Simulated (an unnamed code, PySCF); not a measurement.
Molecule: cyclopropene, C3H4, net charge 0, singlet state. SMILES: C1=CC1
Coordinates optimised at B3LYP-D3(BJ)/def2-TZVP (unnamed code):
```
C
H 1 1.0889
H 1 1.0889 2 113.66
C 1 1.5050 2 119.64 3 150.54
C 4 1.2868 1 64.69 2 105.61
H 5 1.0750 4 149.73 1 180.00
H 4 1.0750 5 149.73 6 0.00
```
Charge 0, spin multiplicity 1.

Wanted: vertical triplet-singlet gap, E(triplet) - E(singlet), in eV. Terms: no dispersion term unless named; six Cartesian d functions in 6-31G* and its kin unless marked 5d; spin-orbit terms left out; each state is the SCF solution reached for its charge and spin; UHF or UKS for open shells; non-relativistic. Ab initio and DFT rows: single points at B3LYP-D3(BJ) geometries (unnamed code). Levels can end on unlike triplets.

```json
[
 {"species": "charge 0, triplet", "coefficient": "+1", "E at M06-2X/6-31G* (5d) (PySCF), Eh": "-116.39210", "E at PBE/def2-TZVPD (unnamed code), Eh": "-116.34987"},
 {"species": "charge 0, singlet", "coefficient": "-1", "E at M06-2X/6-31G* (5d) (PySCF), Eh": "-116.56115", "E at PBE/def2-TZVPD (unnamed code), Eh": "-116.50381"}
]
```

 1 Eh = 27.2114 eV.

Worked out at each level: 
- M06-2X/6-31G* (5d): the sum of coefficient times E is 0.16905 Eh, or 4.600 eV. Result: 4.60 eV.
- PBE/def2-TZVPD: the sum of coefficient times E is 0.15394 Eh, or 4.189 eV. Result: 4.19 eV.
